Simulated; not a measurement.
Born–Oppenheimer molecular dynamics of C₂H₅F (8 atoms, charge 0, multiplicity 1). It goes on from the last frame of an earlier run, with new velocities.

These are results of RKS BLYP-D4/6-31G*, not measurements.

```yaml
ensemble: NVT, Nosé–Hoover chain
time_step: 1 fs
steps_asked: 150
set_temperature: 300 K
thermostat: time constant 100 fs, chain length 1
seed: 586255
```

First frame:

```xyz
8
Properties=species:S:1:pos:R:3
C -0.445 0.591 -0.261
C 0.403 -0.605 0.237
F 1.686 -0.189 0.547
H -1.417 0.223 -0.560
H -0.006 1.032 -1.215
H -0.614 1.327 0.553
H 0.495 -1.382 -0.500
H -0.085 -1.096 1.141
```

Problem. What does the run give?

Solution. The run went to its last step.

| Property | Result |
| --- | --- |
| steps done | 150 |
| time covered | 150 fs |
| mean temperature over the second half | 261 K |
| spread of the potential energy over the second half | 7.2 meV per atom |
| mean potential energy of the second half above the start | 11.4 meV per atom |

The conserved energy stayed within 1.2 meV per atom of its start (net change 0.31 meV per atom), so the integration is sound. The mean temperature of the second half is 13 % below the set value. A run of 0.15 ps of so small a system gives no equilibrium averages.

Problem. What happens to the structure?

Solution. The same pairs are bonded in the first frame and the last. Pairs count as bonded within 1.25 times the sum of covalent radii (0.12 Å more for H–H). Another seed would give other details.

Problem. How do temperature and energy run in time?

Solution. 
```csv
time (fs),T (K),potential energy less start (eV),conserved less start (meV/atom)
0.0,300,0.000,0.00
7.0,213,0.070,0.28
14.0,155,0.115,0.23
21.0,291,0.011,0.22
28.0,191,0.090,0.25
35.0,217,0.071,0.21
42.0,304,0.007,0.28
49.0,106,0.166,0.58
56.0,281,0.030,0.23
63.0,296,0.022,0.08
70.0,154,0.139,0.44
77.0,281,0.045,0.49
84.0,245,0.075,0.00
91.0,254,0.071,-0.13
98.0,289,0.055,0.62
105.0,147,0.173,0.68
112.0,355,0.012,0.04
119.0,302,0.063,0.33
126.0,139,0.204,1.18
133.0,274,0.102,0.76
140.0,355,0.042,-0.06
147.0,260,0.125,0.05
```

Run time: 2 min on 1 thread of Arm Neoverse V1 (shared host), peak memory 0.081 GiB.
